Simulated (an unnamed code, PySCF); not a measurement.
Species: AlH3, charge 0, multiplicity 1. 
Structure (B3LYP-D3(BJ)/def2-TZVP (unnamed code) minimum search):
SMILES: [AlH3]
```xyz
4

Al     0.0000     0.0000     0.0000
H      0.6795    -0.4285     1.3607
H     -0.3300     1.5209    -0.2737
H     -0.3495    -1.0923    -1.0870
```

Total electronic energies in hartree. Correlated levels leave the core frozen unless marked. Spin-orbit coupling is left out. No relativistic terms. CBS(X,Y): correlation extrapolated as X^-3; Hartree-Fock from the larger set (for Q and 5 zeta extrapolated as (X+1)exp(-9√X)). [CCSD(T)-MP2]/basis is that difference in the basis named.

```csv
level,program,energy (Eh)
RI-HF/def2-TZVPP,unnamed code,-243.64178
BLYP-D3(BJ)/def2-TZVPD,unnamed code + dftd3,-244.20163
BP86/def2-TZVPD,PySCF,-244.22396
r2SCAN-D4/def2-TZVPD,unnamed code + dftd4,-244.16764
PBE-QIDH/def2-TZVPD,unnamed code,-243.98901
RPA@PBE/cc-pV(Q+d)Z,unnamed code,-243.86980
MP2/6-31G*,unnamed code,-243.66925
RI-MP2/def2-QZVPPD,unnamed code,-243.74961
SCS-MP2/def2-SVP,unnamed code,-243.64380
SCS-MP2/cc-pVTZ,unnamed code,-243.75288
CCSD/def2-SVPD,unnamed code,-243.66330
"CCSD/CBS(def2-TZVPPD,def2-QZVPPD)",unnamed code,-243.7743
CCSD(T)/def2-QZVPPD,unnamed code,-243.77310
"RI-MP2/CBS(aug-cc-pV(T+d)Z,aug-cc-pV(Q+d)Z)+[CCSD(T)-MP2]/aug-cc-pV(D+d)Z",unnamed code,-243.7803
"CCSD(T)/CBS(cc-pV(Q+d)Z,cc-pV(5+d)Z)",unnamed code,-243.7758
```

Totals of different functionals don't rank their quality; only differences between species are comparable.
